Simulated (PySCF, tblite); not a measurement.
# C₆H₁₀: changes of charge

Wanted: changes of charge for C₆H₁₀ (`C1=CCCCC1`).

Computed with tblite 0.8.0 and PySCF 2.14.0 and routines of our own; the level stands in each step. Atoms count from 0.

### Step 1. The starting structure

16 atoms, charge 0, multiplicity 1; geometry from: start built from the parent or by distance geometry.

### Step 2. Optimising the geometry with GFN2-xTB

What the job is given:

```
{"job": {"kind": "relax", "xc": "GFN2-xTB", "basis": "xTB"}, "charge": 0, "multiplicity": 1}
C      0.006600     1.517800     0.340000
C      1.192200     0.961600     0.270800
C      1.431800    -0.503000    -0.036200
C      0.165800    -1.149800    -0.646100
C     -1.095000    -0.756300     0.142300
C     -1.294800     0.764500     0.100500
H     -0.095300     2.589700     0.560200
H      2.099400     1.560300     0.500700
H      2.248000    -0.594900    -0.756400
H      1.711300    -1.021400     0.879400
H      0.057200    -0.887800    -1.688400
H      0.278000    -2.260200    -0.596800
H     -1.030000    -1.095500     1.186900
H     -1.962800    -1.243400    -0.313900
H     -2.027000     1.060500     0.873200
H     -1.700500     1.075800    -0.838900
```

Run with:

```console
$ OMP_NUM_THREADS=1 python redox_run.py task.json out
```

One launch serves the whole session: the jobs run in the order shown.

Standard output:

```text
step      E/eV     max force
  0    -487.84328    1.289
  1    -487.89218    1.227
  2    -487.90944    0.295
  3    -487.91606    0.207
  4    -487.92201    0.140
  5    -487.92358    0.130
  6    -487.92531    0.099
  7    -487.92650    0.075
  8    -487.92744    0.074
  9    -487.92804    0.083
 10    -487.92880    0.088
 11    -487.92997    0.096
 12    -487.93159    0.117
 13    -487.93318    0.108
 14    -487.93434    0.074
 15    -487.93517    0.068
 16    -487.93602    0.074
 17    -487.93694    0.083
 18    -487.93763    0.077
 19    -487.93807    0.056
 20    -487.93839    0.040
 21    -487.93864    0.040
 22    -487.93880    0.035
 23    -487.93890    0.026
 24    -487.93897    0.023
 25    -487.93905    0.024
 26    -487.93912    0.019
 27    -487.93916    0.014
 28    -487.93918    0.011
 29    -487.93920    0.011
 30    -487.93922    0.012
 31    -487.93924    0.009
```

Along the way:

```
step  energy from step 0 (eV)  largest force (eV/Å)
   0                   0.0000                1.2891
   1                  -0.0489                1.2272
   2                  -0.0662                0.2953
   3                  -0.0728                0.2069
   4                  -0.0787                0.1395
   5                  -0.0803                0.1299
   6                  -0.0820                0.0985
   7                  -0.0832                0.0748
   8                  -0.0842                0.0745
   9                  -0.0848                0.0826
  10                  -0.0855                0.0876
  11                  -0.0867                0.0958
  12                  -0.0883                0.1173
  13                  -0.0899                0.1084
  14                  -0.0911                0.0743
  15                  -0.0919                0.0678
  16                  -0.0927                0.0744
  17                  -0.0937                0.0832
  18                  -0.0944                0.0771
  19                  -0.0948                0.0561
  20                  -0.0951                0.0399
  21                  -0.0954                0.0400
  22                  -0.0955                0.0347
  23                  -0.0956                0.0262
  24                  -0.0957                0.0227
  25                  -0.0958                0.0243
  26                  -0.0958                0.0195
  27                  -0.0959                0.0143
  28                  -0.0959                0.0108
  29                  -0.0959                0.0107
  30                  -0.0959                0.0116
  31                  -0.0960                0.0091
```

Close pairs (by a distance rule), those that changed most:

| bond | before (Å) | after (Å) | change (Å) |
| --- | --- | --- | --- |
| C1–H7 | 1.111 | 1.082 | -0.029 |
| C5–H15 | 1.070 | 1.096 | +0.026 |
| C3–H11 | 1.117 | 1.092 | -0.025 |
| C0–C5 | 1.523 | 1.498 | -0.025 |
| C2–C3 | 1.547 | 1.526 | -0.021 |
| C1–C2 | 1.515 | 1.498 | -0.017 |
| C0–H6 | 1.099 | 1.082 | -0.017 |
| C3–C4 | 1.538 | 1.525 | -0.013 |

The final coordinates are the input of the step that follows.

### Step 3. Vibrational analysis with GFN2-xTB

What the job is given:

```
{"job": {"kind": "ir", "xc": "GFN2-xTB", "basis": "xTB"}, "charge": 0, "multiplicity": 1}
C     -0.008442     1.502779     0.337653
C      1.186516     0.939462     0.281950
C      1.403374    -0.509460    -0.030450
C      0.157730    -1.136717    -0.650661
C     -1.072953    -0.751184     0.162699
C     -1.285533     0.758829     0.092985
H     -0.109788     2.557052     0.558292
H      2.077357     1.521301     0.476874
H      2.256958    -0.615643    -0.705081
H      1.660475    -1.033906     0.896557
H      0.038765    -0.773698    -1.673939
H      0.266099    -2.222582    -0.688298
H     -0.923012    -1.050113     1.202514
H     -1.956689    -1.270941    -0.213195
H     -2.036026     1.068801     0.824817
H     -1.670027     1.033909    -0.895538
```

Standard output:

```text
mode    cm-1     km/mol
  1     147.1      0.83
  2     274.5      0.12
  3     374.3      0.01
  4     448.5      1.83
  5     475.0      0.06
  6     664.2     11.73
  7     741.6      4.07
  8     834.8      2.85
  9     889.2      0.77
 10     923.0      0.02
 11     946.8      4.76
 12     947.4      3.45
 13     971.2      0.03
 14     980.4      2.74
 15    1077.6      0.09
 16    1102.2      6.69
 17    1123.4      0.22
 18    1133.5      0.50
 19    1155.9      0.16
 20    1221.5      0.13
 21    1235.5      0.03
 22    1244.9      1.47
 23    1324.2      3.40
 24    1341.3      0.05
 25    1342.8      0.72
 26    1353.8      0.53
 27    1361.7     11.49
 28    1471.1      0.76
 29    1477.0      2.18
 30    1488.4      0.17
 31    1498.3      0.44
 32    1737.8      7.56
 33    2923.1      7.39
 34    2924.4     54.17
 35    2964.1      5.99
 36    2965.0     57.76
 37    2966.7     19.11
 38    2971.7     99.81
 39    2985.4    101.24
 40    2985.7     73.85
 41    3049.5     29.22
 42    3065.8    104.13
ZPE 377.482  H(298)-E 394.607  G(298)-E 303.789 kJ/mol  S 304.61 J/(mol K)
```

The strongest bands and the atoms that carry them (share of the mass-weighted mode):

| cm⁻¹ | km/mol | atoms |
| --- | --- | --- |
| 2924 | 54.2 | H9 66 %, H15 15 % |
| 2965 | 57.8 | H14 43 %, H8 32 % |
| 2967 | 19.1 | H12 33 %, H10 30 %, H13 13 %, H11 10 % |
| 2972 | 99.8 | H11 36 %, H13 33 % |
| 2985 | 101.2 | H12 51 %, H10 25 %, H13 15 % |
| 2986 | 73.8 | H11 39 %, H10 29 %, H13 22 % |
| 3050 | 29.2 | H6 50 %, H7 43 % |
| 3066 | 104.1 | H7 50 %, H6 42 % |

### Step 4. Optimising the geometry at PBE0-D3(BJ)/ma-def2-SVP

The job, as its differences from that of step 3:

```diff
@@ -1,2 +1,2 @@
-{"job": {"kind": "ir", "xc": "GFN2-xTB", "basis": "xTB"}, "charge": 0, "multiplicity": 1}
+{"job": {"xc": "PBE0", "basis": "ma-def2-SVP", "d3": "d3bj", "grid": 1, "kind": "geom"}, "charge": 0, "multiplicity": 1}
 C     -0.008442     1.502779     0.337653
```

Standard output:

```text
step   0  E = -234.20868562  max force = 0.017046
step   1  E = -234.21046051  max force = 0.002420
step   2  E = -234.21048690  max force = 0.000162
step   3  E = -234.21048611  max force = 0.000048
optimisation converged
```

It took 33 s on 1 thread of Arm Neoverse V1, shared host; peak memory 0.63 GiB.

Step by step:

```csv
step,energy from step 0 (eV),largest force component (eV/Å)
0,0.0000,0.8765
1,-0.0483,0.1244
2,-0.0490,0.0083
3,-0.0490,0.0025
```

Close pairs (by a distance rule), those that changed most:

| bond | before (Å) | after (Å) | change (Å) |
| --- | --- | --- | --- |
| C0–C1 | 1.322 | 1.339 | +0.017 |
| C1–H7 | 1.082 | 1.096 | +0.014 |
| C0–H6 | 1.082 | 1.096 | +0.014 |
| C3–H10 | 1.092 | 1.105 | +0.012 |
| C4–H12 | 1.092 | 1.105 | +0.012 |
| C2–H9 | 1.096 | 1.107 | +0.011 |
| C5–H15 | 1.096 | 1.107 | +0.011 |
| C5–H14 | 1.093 | 1.104 | +0.010 |

The end geometry stands in the next job.

```csv
at the end point,value
point group (found at 0.08 Å tolerance),C2
"rotational constants (GHz, main isotopes)","4.760, 4.559, 2.566"
dipole moment (D),0.36
```

### Step 5. Harmonic vibrations (C₆H₁₀): PBE0-D3(BJ)/ma-def2-SVP

What the job is given:

```
{"job": {"xc": "PBE0", "basis": "ma-def2-SVP", "d3": "d3bj", "grid": 2, "kind": "hessian"}, "charge": 0, "multiplicity": 1}
C     -0.015024     1.514812     0.332819
C      1.195272     0.942751     0.291533
C      1.412189    -0.506196    -0.033598
C      0.165894    -1.152315    -0.631703
C     -1.083795    -0.748471     0.142481
C     -1.291611     0.762609     0.095433
H     -0.092459     2.585441     0.552614
H      2.081519     1.552039     0.501067
H      2.266561    -0.606758    -0.724829
H      1.718658    -1.043532     0.884415
H      0.058456    -0.828521    -1.682360
H      0.275955    -2.248375    -0.652310
H     -0.973452    -1.066436     1.194608
H     -1.972143    -1.268840    -0.249815
H     -2.046503     1.070162     0.839350
H     -1.712981     1.060694    -0.883851
```

Standard output:

```text
coarse grid: 12720 points
cycle   1  E = -234.1355919427  dE =  5.694e-01  |g| = 3.523e-01  |ddm| = 5.682e+00
cycle   2  E = -234.1245271240  dE =  1.106e-02  |g| = 4.229e-01  |ddm| = 1.542e+00
cycle   3  E = -234.1730721904  dE = -4.855e-02  |g| = 3.091e-02  |ddm| = 9.447e-01
cycle   4  E = -234.1732787206  dE = -2.065e-04  |g| = 7.579e-03  |ddm| = 1.412e-01
cycle   5  E = -234.1732912873  dE = -1.257e-05  |g| = 3.006e-03  |ddm| = 2.924e-02
cycle   6  E = -234.1732936936  dE = -2.406e-06  |g| = 2.522e-04  |ddm| = 5.871e-03
final grid: 120968 points
cycle   7  E = -234.2104910818  dE = -2.676e-05  |g| = 7.371e-03  |ddm| = 1.067e-01
cycle   8  E = -234.2104835686  dE =  7.513e-06  |g| = 9.199e-03  |ddm| = 2.977e-02
cycle   9  E = -234.2105061850  dE = -2.262e-05  |g| = 3.781e-04  |ddm| = 2.015e-02
cycle  10  E = -234.2105062186  dE = -3.365e-08  |g| = 6.896e-05  |ddm| = 1.549e-03
cycle  11  E = -234.2105062194  dE = -8.294e-10  |g| = 4.214e-05  |ddm| = 2.092e-04
cycle  12  E = -234.2105062199  dE = -4.587e-10  |g| = 6.912e-06  |ddm| = 8.991e-05
cycle  13  E = -234.2105062199  dE = -1.165e-11  |g| = 2.051e-06  |ddm| = 1.112e-05
converged SCF energy = -234.2105062199

mode    cm-1
  1     171.1
  2     280.0
  3     400.6
  4     455.3
  5     503.9
  6     651.4
  7     730.7
  8     819.8
  9     852.2
 10     908.1
 11     926.6
 12     934.2
 13    1000.5
 14    1015.0
 15    1059.4
 16    1087.7
 17    1094.2
 18    1147.4
 19    1156.7
 20    1238.5
 21    1262.7
 22    1281.8
 23    1330.3
 24    1376.9
 25    1377.3
 26    1379.3
 27    1417.0
 28    1440.3
 29    1447.9
 30    1460.4
 31    1472.2
 32    1746.9
 33    3028.0
 34    3028.4
 35    3046.8
 36    3050.0
 37    3084.7
 38    3085.0
 39    3109.6
 40    3113.4
 41    3169.0
 42    3190.5
ZPE 384.790  H(298)-E 401.697  G(298)-E 311.368 kJ/mol  S 302.96 J/(mol K)
```

It took 10 min on 1 thread of Arm Neoverse V1, shared host; peak memory 2.2 GiB.

Zero-point energy 384.79 kJ/mol (xTB gave 377.48).

### Step 6. Single point (C₆H₁₀): wB97X-D3(BJ)/ma-def2-TZVP

Geometry: PBE0-D3(BJ)/ma-def2-SVP.

The job, as its differences from that of step 5:

```diff
@@ -1,2 +1,2 @@
-{"job": {"xc": "PBE0", "basis": "ma-def2-SVP", "d3": "d3bj", "grid": 2, "kind": "hessian"}, "charge": 0, "multiplicity": 1}
+{"job": {"kind": "sp", "xc": "wB97X", "basis": "ma-def2-TZVP", "d3": "d3bj", "grid": 2}, "charge": 0, "multiplicity": 1}
 C     -0.015024     1.514812     0.332819
```

Standard output:

```text
coarse grid: 12720 points
cycle   1  E = -234.8649232095  dE =  9.812e-01  |g| = 2.388e-01  |ddm| = 2.866e+00
cycle   2  E = -234.8805574140  dE = -1.563e-02  |g| = 1.134e-01  |ddm| = 6.154e-01
cycle   3  E = -234.8834749923  dE = -2.918e-03  |g| = 4.518e-02  |ddm| = 1.925e-01
cycle   4  E = -234.8840335125  dE = -5.585e-04  |g| = 4.437e-03  |ddm| = 9.472e-02
cycle   5  E = -234.8840407841  dE = -7.272e-06  |g| = 1.906e-03  |ddm| = 1.841e-02
final grid: 120968 points
cycle   6  E = -234.8651885026  dE = -5.420e-05  |g| = 3.424e-03  |ddm| = 1.020e-01
cycle   7  E = -234.8651899883  dE = -1.486e-06  |g| = 2.546e-03  |ddm| = 8.215e-03
cycle   8  E = -234.8651914909  dE = -1.503e-06  |g| = 2.414e-04  |ddm| = 2.926e-03
cycle   9  E = -234.8651915119  dE = -2.102e-08  |g| = 5.443e-05  |ddm| = 8.932e-04
cycle  10  E = -234.8651915129  dE = -9.429e-10  |g| = 1.716e-05  |ddm| = 1.889e-04
converged SCF energy = -234.8651915129
```

Run time: 17 s. Hardware: 1 thread of Arm Neoverse V1, shared host; peak memory 1.1 GiB.

### Step 7. Single point (C₆H₁₀+ (doublet)): wB97X-D3(BJ)/ma-def2-TZVP

Geometry: PBE0-D3(BJ)/ma-def2-SVP, that of another charge or spin state.

The job, as its differences from that of step 6:

```diff
@@ -1,2 +1,2 @@
-{"job": {"kind": "sp", "xc": "wB97X", "basis": "ma-def2-TZVP", "d3": "d3bj", "grid": 2}, "charge": 0, "multiplicity": 1}
+{"job": {"kind": "sp", "xc": "wB97X", "basis": "ma-def2-TZVP", "d3": "d3bj", "grid": 2}, "charge": 1, "multiplicity": 2}
 C     -0.015024     1.514812     0.332819
```

Standard output:

```text
final grid: 120968 points
cycle   1  E = -234.5104001659  dE = -2.547e-02  |g| = 2.140e-01  |ddm| = 5.951e-01
cycle   2  E = -234.5202464924  dE = -9.846e-03  |g| = 1.652e-01  |ddm| = 3.213e-01
cycle   3  E = -234.5338042929  dE = -1.356e-02  |g| = 7.283e-03  |ddm| = 1.421e-01
cycle   4  E = -234.5339095475  dE = -1.053e-04  |g| = 4.886e-03  |ddm| = 1.996e-02
cycle   5  E = -234.5339502417  dE = -4.069e-05  |g| = 1.937e-03  |ddm| = 1.089e-02
cycle   6  E = -234.5339635636  dE = -1.332e-05  |g| = 8.075e-04  |ddm| = 6.335e-03
cycle   7  E = -234.5339658412  dE = -2.278e-06  |g| = 1.860e-04  |ddm| = 3.903e-03
cycle   8  E = -234.5339659368  dE = -9.556e-08  |g| = 7.510e-05  |ddm| = 9.510e-04
cycle   9  E = -234.5339659511  dE = -1.435e-08  |g| = 4.316e-05  |ddm| = 2.235e-04
cycle  10  E = -234.5339659577  dE = -6.521e-09  |g| = 2.276e-05  |ddm| = 1.238e-04
converged SCF energy = -234.5339659577
```

It took 34 s on 1 thread of Arm Neoverse V1, shared host; peak memory 1.4 GiB.

### Step 8. Optimising the geometry with GFN2-xTB

This step treats C₆H₁₀+ (doublet), labelled `[CH]1[CH+]CCCC1` (the label fixes atoms and charge, not where charge and spin sit).

What the job is given:

```
{"job": {"kind": "relax", "xc": "GFN2-xTB", "basis": "xTB"}, "charge": 1, "multiplicity": 2}
C      0.001200     1.508700     0.327500
C      1.184500     0.951400     0.268500
C      1.429600    -0.513800    -0.030400
C      0.163400    -1.137700    -0.652300
C     -1.087000    -0.752300     0.153800
C     -1.302600     0.760900     0.086700
H     -0.092000     2.591300     0.541600
H      2.093000     1.561100     0.506100
H      2.275600    -0.613600    -0.726100
H      1.709300    -1.046200     0.889700
H      0.051500    -0.832500    -1.689200
H      0.267500    -2.255100    -0.652400
H     -0.984600    -1.064100     1.211200
H     -1.964700    -1.270800    -0.258700
H     -2.054000     1.087100     0.839900
H     -1.719400     1.062600    -0.862800
```

Standard output:

```text
step      E/eV     max force
  0    -474.35310    3.491
  1    -474.56728    1.254
  2    -474.60518    0.498
  3    -474.63035    0.362
  4    -474.64314    0.295
  5    -474.65024    0.229
  6    -474.65594    0.236
  7    -474.66521    0.222
  8    -474.67255    0.225
  9    -474.67688    0.145
 10    -474.67974    0.106
 11    -474.68229    0.140
 12    -474.68465    0.127
 13    -474.68637    0.090
 14    -474.68768    0.092
 15    -474.68923    0.114
 16    -474.69122    0.135
 17    -474.69301    0.104
 18    -474.69415    0.086
 19    -474.69513    0.071
 20    -474.69645    0.119
 21    -474.69798    0.134
 22    -474.69909    0.079
 23    -474.69957    0.040
 24    -474.69978    0.035
 25    -474.69997    0.044
 26    -474.70013    0.035
 27    -474.70020    0.014
 28    -474.70023    0.012
 29    -474.70025    0.012
 30    -474.70027    0.013
 31    -474.70028    0.009
```

Relaxation path:

```
step  energy from step 0 (eV)  largest force (eV/Å)
   0                   0.0000                3.4909
   1                  -0.2142                1.2538
   2                  -0.2521                0.4975
   3                  -0.2773                0.3621
   4                  -0.2900                0.2947
   5                  -0.2971                0.2295
   6                  -0.3028                0.2360
   7                  -0.3121                0.2223
   8                  -0.3195                0.2254
   9                  -0.3238                0.1449
  10                  -0.3266                0.1062
  11                  -0.3292                0.1399
  12                  -0.3315                0.1266
  13                  -0.3333                0.0898
  14                  -0.3346                0.0919
  15                  -0.3361                0.1137
  16                  -0.3381                0.1345
  17                  -0.3399                0.1035
  18                  -0.3410                0.0863
  19                  -0.3420                0.0714
  20                  -0.3434                0.1188
  21                  -0.3449                0.1345
  22                  -0.3460                0.0789
  23                  -0.3465                0.0402
  24                  -0.3467                0.0351
  25                  -0.3469                0.0443
  26                  -0.3470                0.0352
  27                  -0.3471                0.0141
  28                  -0.3471                0.0120
  29                  -0.3471                0.0122
  30                  -0.3472                0.0125
  31                  -0.3472                0.0086
```

Distances of close pairs at the start and the end, largest changes first:

| bond | before (Å) | after (Å) | change (Å) |
| --- | --- | --- | --- |
| C0–C5 | 1.522 | 1.465 | -0.057 |
| C0–C1 | 1.309 | 1.361 | +0.052 |
| C1–C2 | 1.515 | 1.465 | -0.050 |
| C1–H7 | 1.120 | 1.083 | -0.036 |
| C3–H11 | 1.122 | 1.092 | -0.031 |
| C5–H15 | 1.080 | 1.105 | +0.025 |
| C0–H6 | 1.107 | 1.083 | -0.024 |
| C2–C3 | 1.542 | 1.520 | -0.022 |

The end geometry stands in the next job.

### Step 9. Harmonic vibrations with GFN2-xTB

What the job is given:

```
{"job": {"kind": "ir", "xc": "GFN2-xTB", "basis": "xTB"}, "charge": 1, "multiplicity": 2}
C     -0.027391     1.511362     0.264940
C      1.189136     0.905348     0.338109
C      1.396772    -0.489085    -0.059735
C      0.155150    -1.134790    -0.653273
C     -1.071215    -0.751079     0.166698
C     -1.273868     0.755039     0.122023
H     -0.104565     2.591128     0.303462
H      2.049306     1.449171     0.709049
H      2.251230    -0.579379    -0.742833
H      1.751977    -1.015793     0.844270
H      0.027092    -0.816450    -1.690611
H      0.279302    -2.219181    -0.664918
H     -0.949028    -1.082117     1.200867
H     -1.959824    -1.249550    -0.225252
H     -2.013834     1.073067     0.868030
H     -1.728904     1.089260    -0.827794
```

Standard output:

```text
mode    cm-1     km/mol
  1     156.2     18.85
  2     268.1      0.03
  3     317.8      0.72
  4     447.6     10.12
  5     480.1      0.39
  6     608.6     44.24
  7     687.8     40.31
  8     720.6      0.33
  9     789.8      1.86
 10     843.6      0.15
 11     889.4     25.73
 12     922.3     44.90
 13     948.1     57.50
 14     969.5     24.67
 15     986.1      0.12
 16    1005.3     21.78
 17    1063.4      5.82
 18    1082.0      7.74
 19    1111.1     11.95
 20    1133.7     22.42
 21    1134.2      0.21
 22    1198.3      2.15
 23    1255.6     10.59
 24    1264.6      0.09
 25    1271.5    262.81
 26    1318.8      4.59
 27    1329.0     15.01
 28    1335.3      1.83
 29    1340.7    176.72
 30    1424.1     68.65
 31    1449.5     85.38
 32    1464.8     25.48
 33    2817.0     36.04
 34    2818.0     12.21
 35    2913.7     69.60
 36    2915.9     10.33
 37    2974.1      2.32
 38    2982.6      3.55
 39    2990.6     16.81
 40    2996.9     14.45
 41    3040.6     11.71
 42    3051.0     18.64
ZPE 363.173  H(298)-E 381.037  G(298)-E 287.491 kJ/mol  S 313.76 J/(mol K)
```

The strongest bands and the atoms that carry them (share of the mass-weighted mode):

| cm⁻¹ | km/mol | atoms |
| --- | --- | --- |
| 609 | 44.2 | C0 15 %, C1 15 %, H9 11 %, H15 11 % |
| 922 | 44.9 | C2 20 %, C5 20 % |
| 948 | 57.5 | C3 17 %, C4 17 %, H11 12 %, H13 12 % |
| 1272 | 262.8 | H8 13 %, H14 12 % |
| 1341 | 176.7 | H14 14 %, H8 14 %, H15 13 %, H9 13 % |
| 1424 | 68.7 | H13 23 %, H12 22 %, H11 22 %, H10 22 % |
| 1450 | 85.4 | H10 19 %, H11 18 %, H12 18 %, H13 18 % |
| 2914 | 69.6 | H14 73 %, H8 14 % |

### Step 10. Optimising the geometry at PBE0-D3(BJ)/ma-def2-SVP

This step treats C6H10+ (doublet), labelled `[CH]1[CH+]CCCC1` (the label fixes atoms and charge, not where charge and spin sit).

The job, as its differences from that of step 9:

```diff
@@ -1,2 +1,2 @@
-{"job": {"kind": "ir", "xc": "GFN2-xTB", "basis": "xTB"}, "charge": 1, "multiplicity": 2}
+{"job": {"xc": "PBE0", "basis": "ma-def2-SVP", "d3": "d3bj", "grid": 1, "kind": "geom"}, "charge": 1, "multiplicity": 2}
 C     -0.027391     1.511362     0.264940
```

Standard output:

```text
step   0  E = -233.88804943  max force = 0.042717
step   1  E = -233.89182688  max force = 0.013020
step   2  E = -233.89234586  max force = 0.000978
step   3  E = -233.89241940  max force = 0.000888
step   4  E = -233.89245737  max force = 0.000515
step   5  E = -233.89245793  max force = 0.000113
optimisation converged
```

It took 82 s on 1 thread of Arm Neoverse V1, shared host; peak memory 0.63 GiB.

Relaxation path:

```csv
step,energy from step 0 (eV),largest force component (eV/Å)
0,0.0000,2.1966
1,-0.1028,0.6695
2,-0.1169,0.0503
3,-0.1189,0.0457
4,-0.1199,0.0265
5,-0.1200,0.0058
```

Distances of close pairs at the start and the end, largest changes first:

```
  bond  before (Å)  after (Å)  change (Å)
 C0–C1       1.361      1.410      +0.049
C5–H15       1.105      1.122      +0.017
 C2–H9       1.105      1.122      +0.017
 C1–H7       1.083      1.097      +0.014
 C0–H6       1.083      1.097      +0.014
C3–H10       1.093      1.104      +0.011
C4–H12       1.093      1.104      +0.011
 C2–H8       1.098      1.108      +0.010
```

The next job starts from the end point, and lists it.

```csv
at the end point,value
point group (found at 0.08 Å tolerance),C2
"rotational constants (GHz, main isotopes)","4.750, 4.561, 2.556"
⟨S²⟩,0.753
```

(Part 1 of 2 ends here.)
